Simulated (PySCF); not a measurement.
# PF3 (SMILES FP(F)F): MP2/STO-6G

What is the energy change on altering one bond length of PF3 at MP2/STO-6G? 

Program for the calculation: PySCF 2.14.0.

10 further runs of the same task are left out: 3 that didn't finish, 7 set aside as unsound or not needed.

### Step 1. The system as given

The species is PF3 (4 atoms), meant as a singlet with charge 0. SMILES: `FP(F)F`. The shape is that of a GFN2-xTB optimisation.

Bond lengths: P1–F2 1.597 Å, P1–F3 1.598 Å, P1–F4 1.598 Å. Angles: F2–P1–F3 94.0°, F2–P1–F4 93.9°, F3–P1–F4 94.0°.

### Step 2. The energy at MP2/STO-6G

calc.py

```python
# PF3
from pyscf import gto, scf, mp

system = gto.Mole()
system.atom = '''
P     -0.004630     0.005090     0.642290
F      1.349610    -0.029560    -0.203150
F     -0.648490     1.180250    -0.228190
F     -0.696500    -1.155780    -0.210950
'''
system.verbose = 3
system.max_memory = 1860
system.basis = 'sto-6g'
system.build()

calc0 = scf.RHF(system)
calc0.conv_tol = 1e-10
calc0.kernel()
if not calc0.converged:
    calc0 = calc0.newton().run(calc0.mo_coeff, calc0.mo_occ)

pt = mp.MP2(calc0, frozen=8).run()
etot = pt.e_tot
print('E(%s) = %.9f' % ('MP2', etot))
```

Command:

```console
$ OMP_NUM_THREADS=1 python calc.py
```

The log of the run:

```text
converged SCF energy = -636.428843676875
E(RMP2) = -636.506513860499  E_corr = -0.077670183623103
E(SCS-RMP2) = -636.512267872687  E_corr = -0.0834241958116536
E(MP2) = -636.506513860
```

It took 1.2 s on 1 thread of Arm Neoverse V1, shared host; peak memory 0.12 GiB.

### Step 3. The distorted shape, same level

run.py

```python
from pyscf import gto, mp

mol = gto.M(
    atom='''
P    0.133757   0.237286   0.812954
F    1.487997   0.202636  -0.032486
F   -0.510103   1.412446  -0.057526
F   -0.696500  -1.155780  -0.210950
''',
    max_memory=1860,
    verbose=4,
    basis='sto-6g',
)

myscf = mol.RHF()
myscf.conv_tol = 1e-10
myscf.kernel()
if not myscf.converged:
    myscf = myscf.newton().run(myscf.mo_coeff, myscf.mo_occ)

pt = mp.MP2(myscf, frozen=8).run()
e_tot = pt.e_tot
print('E = %.10f Eh' % e_tot)
```

Command:

```console
$ OMP_NUM_THREADS=1 python run.py
```

The log of the run:

```text
PySCF version 2.14.0

[INPUT] num. atoms = 4
[INPUT] num. electrons = 42
[INPUT] charge = 0
[INPUT] spin (= nelec alpha-beta = 2S) = 0
[INPUT] symmetry False subgroup None
[INPUT] Mole.unit = angstrom
[INPUT] Symbol           X                Y                Z      unit          X                Y                Z       unit  Magmom
[INPUT]  1 P      0.133757000000   0.237286000000   0.812954000000 AA    0.252764097243   0.448405553194   1.536260411870 Bohr   0.0
[INPUT]  2 F      1.487997000000   0.202636000000  -0.032486000000 AA    2.811906804174   0.382926542977  -0.061389642883 Bohr   0.0
[INPUT]  3 F     -0.510103000000   1.412446000000  -0.057526000000 AA   -0.963954965319   2.669136105737  -0.108708385042 Bohr   0.0
[INPUT]  4 F     -0.696500000000  -1.155780000000  -0.210950000000 AA   -1.316194245760  -2.184107660250  -0.398637725977 Bohr   0.0

nuclear repulsion = 178.282579309494
number of shells = 14
number of NR pGTOs = 144
number of NR cGTOs = 24
basis = sto-6g
ecp = {}

******** <class 'pyscf.scf.hf.RHF'> ********
method = RHF
initial guess = minao
damping factor = 0
level_shift factor = 0
DIIS = <class 'pyscf.scf.diis.CDIIS'>
diis_start_cycle = 1
diis_space = 8
diis_damp = 0
SCF conv_tol = 1e-10
SCF conv_tol_grad = None
SCF max_cycles = 50
direct_scf = True
direct_scf_tol = 1e-13
Set gradient conv threshold to 1e-05
Initial guess from minao.
init E= -636.120231306649
  HOMO = -0.384168782418507  LUMO = 0.0421778529484305  gap/eV = 11.60148
cycle= 1 E= -636.169790840465  delta_E= -0.0496  |g|= 0.574  |ddm|= 2.53
  HOMO = -0.183602575352576  LUMO = 0.225459756582187  gap/eV = 11.13115
cycle= 2 E= -636.361566958308  delta_E= -0.192  |g|= 0.198  |ddm|= 1.47
  HOMO = -0.315956844915891  LUMO = 0.263693272824389  gap/eV = 15.77308
cycle= 3 E= -636.3791006551  delta_E= -0.0175  |g|= 0.0417  |ddm|= 0.319
  HOMO = -0.319740988103316  LUMO = 0.281167832762377  gap/eV = 16.35156
cycle= 4 E= -636.380874257213  delta_E= -0.00177  |g|= 0.00918  |ddm|= 0.15
  HOMO = -0.320137164862283  LUMO = 0.277510028890743  gap/eV = 16.26281
cycle= 5 E= -636.380944845327  delta_E= -7.06e-05  |g|= 0.00176  |ddm|= 0.0284
  HOMO = -0.319688384551955  LUMO = 0.277336072450519  gap/eV = 16.24586
cycle= 6 E= -636.380947595693  delta_E= -2.75e-06  |g|= 0.000384  |ddm|= 0.00492
  HOMO = -0.319867618652628  LUMO = 0.277511297081035  gap/eV = 16.25551
cycle= 7 E= -636.380947731776  delta_E= -1.36e-07  |g|= 7.28e-05  |ddm|= 0.00126
  HOMO = -0.319839208762521  LUMO = 0.277480556829551  gap/eV = 16.25390
cycle= 8 E= -636.380947736831  delta_E= -5.05e-09  |g|= 1.94e-05  |ddm|= 0.000245
  HOMO = -0.319848048863141  LUMO = 0.277486379973432  gap/eV = 16.25430
cycle= 9 E= -636.380947737239  delta_E= -4.08e-10  |g|= 3.97e-06  |ddm|= 7.22e-05
  HOMO = -0.319847072679429  LUMO = 0.277484772714253  gap/eV = 16.25423
cycle= 10 E= -636.380947737256  delta_E= -1.75e-11  |g|= 4.18e-07  |ddm|= 1.58e-05
  HOMO = -0.319847143817266  LUMO = 0.277484745920374  gap/eV = 16.25423
Extra cycle  E= -636.380947737256  delta_E= 1.14e-13  |g|= 1.91e-07  |ddm|= 9.66e-07
converged SCF energy = -636.380947737256

******** <class 'pyscf.mp.mp2.RMP2'> ********
nocc = 13, nmo = 16
frozen orbitals 8
E(RMP2) = -636.474284037693  E_corr = -0.0933363004366858
E(SCS-RMP2) = -636.483482293531  E_corr = -0.102534556275041
E_corr(same-spin) = -0.0109257741334407
E_corr(oppo-spin) = -0.082410526303245
E = -636.4742840377 Eh
```

It took 1.2 s on 1 thread of Arm Neoverse V1, shared host; peak memory 0.12 GiB.

### Step 4. Outcome

Level: MP2/STO-6G, 8 core orbitals frozen.

| quantity | value |
| --- | --- |
| first shape: total energy | -636.50651 Eh |
| first shape: dipole moment (Hartree–Fock density) | 1.76 D |
| first shape: HOMO energy (Hartree–Fock orbitals) | -8.94 eV |
| first shape: LUMO energy (Hartree–Fock orbitals) | 10.70 eV |
| first shape: HOMO–LUMO gap (Hartree–Fock orbitals) | 19.63 eV |
| first shape: correlation energy (8 core orbitals frozen) | -77.7 mEh |
| distorted shape: total energy | -636.47428 Eh |
| distorted shape: dipole moment (Hartree–Fock density) | 1.92 D |
| distorted shape: HOMO energy (Hartree–Fock orbitals) | -8.70 eV |
| distorted shape: LUMO energy (Hartree–Fock orbitals) | 7.55 eV |
| distorted shape: HOMO–LUMO gap (Hartree–Fock orbitals) | 16.25 eV |
| distorted shape: correlation energy (8 core orbitals frozen) | -93.3 mEh |
| energy change with the P1–F4 bond stretched from 1.598 to 1.918 Å | 0.877 eV |

What this shows: With the P1–F4 bond stretched from 1.598 to 1.918 Å the energy rises by 0.88 eV (20.2 kcal/mol). The first shape isn't relaxed at this level, so the change isn't measured from a minimum. The minimal basis adds a large error of its own. Mulliken charges (distorted shape) of the mean-field density run from -0.30 on F2 to +0.86 on P1; they depend strongly on the basis.
